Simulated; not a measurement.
in.yaml

```yaml
crystal:
  periodic: [false, false, false]
  atoms:
    - {symbol: O, position_ang: [0.000000, 0.000000, 0.643781]}
    - {symbol: C, position_ang: [0.000000, 0.000000, -0.660640]}
    - {symbol: H, position_ang: [0.000000, -0.956723, -1.173362]}
    - {symbol: H, position_ang: [0.000000, 0.956723, -1.173362]}
basis:
  gaussian: {orbitals: cc-pVDZ}
magnetization: {spin_polarized: false, initial_magnetization: 4}
hamiltonian: {pseudopotentials: {relativity: scalar}}
correlation: {method: ccsd_t, electrons: valence}
scf: {omitted_lower_state_checks: [cluster_reference]}
```

```sh
$ dft run in.yaml --threads 1 --pin off --events-out ev --progress --plain --max-ram 2393MiB
```

Log:

```
these checks for a lower state are left out or cut short: cluster_reference
344 factors; integrals over basis functions are off by at most 9.5e-4 eV
mean field evaluation 1: about -3085.9044 eV, gradient 2.3e1 eV
mean field evaluation 2: about -3085.9062 eV, gradient 2.3e1 eV
mean field evaluation 4: about -3087.4701 eV, gradient 3.9e0 eV
mean field evaluation 8: about -3087.6517 eV, gradient 1.7e-1 eV
mean field evaluation 16: about -3083.7502 eV, gradient 1.4e0 eV
mean field evaluation 32: about -3085.1508 eV, gradient 7.9e-2 eV
mean field evaluation 64: about -3086.9543 eV, gradient 4.7e0 eV
mean field evaluation 96: about -3087.4726 eV, gradient 1.8e0 eV
mean field evaluation 128: about -3087.5783 eV, gradient 1.9e0 eV
a density is far from that of the atoms, so the factors are made again for it
368 factors; integrals over basis functions are off by at most 8.6e-4 eV
mean field evaluation 160: about -3085.1511 eV, gradient 3.1e-5 eV
mean field evaluation 192: about -3085.9351 eV, gradient 1.1e0 eV
mean field evaluation 224: about -3085.8789 eV, gradient 1.6e1 eV
mean field evaluation 256: about -3085.8397 eV, gradient 4.4e-2 eV
mean field -3087.65174278 eV, -113.4691086615 hartree, gradient 1.5e-6 eV, S^2 6.000000; 14 other end points of the search recorded, 0 dependent functions left out
2 core orbitals not correlated: weight in the atoms' cores, before any rotation towards them, 1.000 or more for the frozen orbitals, at most 0.000 for the correlated occupied ones
reference -3087.65174278 eV, -113.4691086615 hartree; 8, 4 occupied and 28, 32 virtual orbitals, 368 factors
second order -6.50709632 eV of doubles, -0.26129565 eV of singles
cycle   1  -7.36307132 eV  change   -6.1e-1 eV  update   8.0e-2
cycle   2  -7.68761123 eV  change   -3.2e-1 eV  update   3.9e-2
cycle   3  -7.76994121 eV  change   -8.2e-2 eV  update   2.7e-2
cycle   4  -7.78128832 eV  change   -1.1e-2 eV  update   1.4e-2
cycle   5  -7.78741309 eV  change   -6.1e-3 eV  update   3.6e-3
cycle   6  -7.78672718 eV  change    6.9e-4 eV  update   9.6e-4
cycle   7  -7.78706684 eV  change   -3.4e-4 eV  update   5.1e-4
cycle   8  -7.78682718 eV  change    2.4e-4 eV  update   3.7e-4
cycle   9  -7.78684751 eV  change   -2.0e-5 eV  update   2.5e-4
cycle  10  -7.78690049 eV  change   -5.3e-5 eV  update   1.2e-4
cycle  11  -7.78689267 eV  change    7.8e-6 eV  update   4.5e-5
cycle  12  -7.78689064 eV  change    2.0e-6 eV  update   1.9e-5
cycle  13  -7.78688553 eV  change    5.1e-6 eV  update   5.8e-6
perturbative correction -0.21404697 eV, -0.0078660811 hartree
WARN: these amplitudes may be one of several solutions (largest doubles amplitude 0.08, level shift 0.10 eV)
Total energy: -3095.65267527 eV, -113.7631375075 hartree
Relativity: scalar
Checks for a lower state left out: cluster_reference
```

The T1 diagnostic is 0.048.

Ran on 1 thread of Arm Neoverse V1, shared host: 1.8 s wall, 0.29 GiB peak host memory.
